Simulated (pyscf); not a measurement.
7 gas-phase steps of one pattern: four-centre exchange on the singlet surface, B–Cl + H–H or B–F + H–H or Cl–Ga + H–H or F–Ga + H–H broken and B–H + Cl–H or B–H + F–H or Cl–H + Ga–H or F–H + Ga–H formed. Optimised with ωB97X-D3(BJ)/def2-SVP in PySCF. Electronic energies in kJ/mol, from the separated reactants; ΔE‡ and ΔE at ωB97M-D3(BJ)/def2-TZVP. Rows were drawn at random from the steps of this pattern with a verified saddle, stable references and no exit in the data more than 5 kcal/mol lower.

```csv
row,step,ΔE,ΔE‡
1,HN=B–Cl + H₂ -> HB=NH + HCl,+33.3,225.1
2,O=B–Cl + H₂ → HB=O + HCl,+34.0,224.7
3,HN=B–F + H₂ → HB=NH + HF,+64.6,231.9
4,O=B–F + H₂ → HB=O + HF,+69.9,226.8
5,F–GaH–SeH + H₂ → H₂Ga–SeH + HF,+73.9,107.9
6,Cl–GaH–SeH + H₂ → H₂Ga–SeH + HCl,+100.6,?
7,F–B(Cl)–Cl + H₂ -> Cl–BH–Cl + HF,+118.1,204.5
```

### Question
Fit ΔE‡ = a + b·ΔE to the other rows and predict row 6.

### Answer
Over the 6 complete rows the means are +65.6 (ΔE) and 203.5 (ΔE‡); least squares gives b = -0.42 and a = 231.0 kJ/mol, with residuals of 41.9 kJ/mol (root mean square; largest 92.1, row 5). For row 6: 231.0 + -0.42 × (+100.6) = 188.7 kJ/mol. The computed barrier is 139.3 kJ/mol, 49.4 under the line. The scatter is large against the spread of the barriers, so the line says little here. Each barrier is that of the saddle found. Elements up to Kr have no core potential and no relativistic terms here.
